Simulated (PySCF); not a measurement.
Cost against size for one kind of job: GIAO PBE0/pcSseg-1 NMR shielding, non-relativistic, gas phase (PySCF); work: shieldings, ring-centre shieldings, charges and field gradients. Hardware: one thread, x86-64 server, no GPU, shared host. Times come from a shared host and carry two figures at best.

| species (SMILES) | atoms | electrons | basis functions | SCF cycles | wall time |
| --- | --- | --- | --- | --- | --- |
| B1C=CC=C1 | 10 | 34 | 110 | 12 | ? |
| O1[SiH2]O[SiH2]O[SiH2]1 | 12 | 72 | 153 | 12 | 29 s |
| C=C1C=CC=C1C(C)=O | 17 | 64 | 193 | 15 | 74 s |
| CC(C)C1CC=CC1 | 22 | 62 | 206 | 13 | 46 s |
| CC(C)[C@@H]1C=CCC1 | 22 | 62 | 206 | 14 | ? |
| C1CC[C@H]2CC[C@H]2C1 | 22 | 62 | 206 | 14 | ? |
| C1CCC2(CC1)CC2 | 22 | 62 | 206 | 12 | 53 s |

**Question.** Estimate the withheld figures.

**Answer.** `B1C=CC=C1`: 4.6 s; `CC(C)[C@@H]1C=CCC1`: 40 s; `C1CC[C@H]2CC[C@H]2C1`: 34 s.

**Question.** With all rows, how does the wall time grow with the number of basis functions N?

**Answer.** A straight line through log(time) against log(N) has slope 3.4 between N = 110 and 206, and the rows scatter about it by a factor of about 1.5 (standard error of the fit). This is a fit to these rows, whose iteration counts differ, not the method's formal scaling.

**Question.** Which species took longest, and how many times the shortest run?

**Answer.** `C=C1C=CC=C1C(C)=O`, at 74 s: about 16 times the shortest (4.6 s).
